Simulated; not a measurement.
Input (CCSD(T,full)/cc-pwCVTZ):
A basis named .json is the Basis Set Exchange file of that set.

Input:
```yaml
crystal:
  periodic: [false, false, false]
  atoms:
    - {symbol: C, position_ang: [1.32387517, -0.33985083, 0.00171701]}
    - {symbol: C, position_ang: [0.13350059, 0.54571857, -0.00149199]}
    - {symbol: N, position_ang: [-1.30429584, -0.04547649, -0.00059978]}
    - {symbol: H, position_ang: [1.36721107, -0.97230732, 0.90415822]}
    - {symbol: H, position_ang: [1.36821965, -0.97747849, -0.89702872]}
    - {symbol: H, position_ang: [0.12900011, 1.20414918, -0.88342468]}
    - {symbol: H, position_ang: [0.12801455, 1.20920228, 0.87663992]}
    - {symbol: H, position_ang: [-1.30375831, -0.68794311, 0.79374403]}
    - {symbol: H, position_ang: [-1.30287079, -0.69249357, -0.79124042]}
basis:
  gaussian:
    orbitals: cc-pwCVTZ.json
total_charge: -1
magnetization: {spin_polarized: false}
correlation: {method: ccsd_t, frozen_orbitals: {C: 0, H: 0, N: 0}}
```

Output:

```
Functional definition: HF
integrals: 0.99 GiB planned
1222 factors; integrals over basis functions are off by at most 1.1e-3 eV
mean field: 0.73 GiB planned
mean field evaluation 1: about -3633.5587 eV, gradient 2.7e1 eV
mean field evaluation 2: about -3633.5605 eV, gradient 2.7e1 eV
mean field evaluation 4: about -3635.6494 eV, gradient 3.3e0 eV
mean field evaluation 8: about -3635.6895 eV, gradient 2.8e-1 eV
mean field evaluation 16: about -3633.5582 eV, gradient 2.7e1 eV
mean field -3635.68996704 eV, -133.6091419295 hartree, gradient 1.8e-6 eV, S^2 0.000000; 0 other end points of the search recorded, 0 dependent functions left out
reference -3635.68996704 eV, -133.6091419295 hartree; 13, 13 occupied and 200, 200 virtual orbitals, 1222 factors
second order -20.23533073 eV of doubles, -0.00000000 eV of singles
coupled cluster: 2.23 GiB planned
cycle   1  -20.61116905 eV  change   -3.8e-1 eV  update   8.6e-2
cycle   2  -21.03555621 eV  change   -4.2e-1 eV  update   2.4e-2
cycle   3  -21.11873556 eV  change   -8.3e-2 eV  update   1.4e-2
cycle   4  -21.11260428 eV  change    6.1e-3 eV  update   4.7e-3
cycle   5  -21.11158252 eV  change    1.0e-3 eV  update   3.3e-3
cycle   6  -21.11231105 eV  change   -7.3e-4 eV  update   1.3e-3
cycle   7  -21.11182982 eV  change    4.8e-4 eV  update   5.5e-4
cycle   8  -21.11160825 eV  change    2.2e-4 eV  update   2.1e-4
cycle   9  -21.11166732 eV  change   -5.9e-5 eV  update   1.1e-4
cycle  10  -21.11164401 eV  change    2.3e-5 eV  update   4.2e-5
cycle  11  -21.11168575 eV  change   -4.2e-5 eV  update   1.7e-5
cycle  12  -21.11169016 eV  change   -4.4e-6 eV  update   4.9e-6
perturbative correction -0.76024254 eV, -0.0279383980 hartree
Total energy: -3657.56189974 eV, -134.4129206308 hartree
```

It need not be the lowest isomer of its formula. Whether it binds its extra electron was not tested at this geometry.
